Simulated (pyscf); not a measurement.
Single points on ωB97X-D3(BJ)/def2-SVP structures (PySCF, gas phase).

Q: `[OH][Be][O][Si]([Cl])([Cl])[Cl]` + `[ClH]` → `[OH][Be][Cl]` + `[OH][Si]([Cl])([Cl])[Cl]`
Surface: singlet. Broken: Be–O, Cl–H, Cl–Si. Formed: Be–Cl, H–O, Cl–Si. Give ΔE‡ and ΔE from HF/def2-TZVP, relative to the separated reactants.

A: ΔE‡ = 42.3 kcal/mol, ΔE = +2.8 kcal/mol. ωB97M-D3(BJ)/def2-TZVP gives 17.4 kcal/mol and +2.2 kcal/mol. Zero-point energy shifts the barrier by +0.5 kcal/mol. The separated `[OH][Be][O][Si]([Cl])([Cl])[Cl]`, with a nearly straight Be–O–Si chain, keeps two small imaginary modes (29i and 27i cm⁻¹), so it is not a strict minimum, and the zero-point shift is approximate. It is a multi-bond step, with an imaginary mode of 884i cm⁻¹. On the reactant side the descent ends in an adduct with a Be–Cl contact (not fully relaxed), 4.7 kcal/mol under the separated species and 18.7 kcal/mol under the saddle at ωB97X-D3(BJ)/def2-TZVP. On the product side the descent ends in an adduct with a Be–O contact, 14.6 kcal/mol under the separated species and 26.8 kcal/mol under the saddle at ωB97X-D3(BJ)/def2-TZVP. What is counted as broken (Be–O) persists as a longer contact in the product adduct; parting that adduct is a step of its own. At ωB97X-D3(BJ)/def2-TZVP the barrier from the zero used here is 14.0 kcal/mol. One saddle was located; it need not be the lowest between these sides.
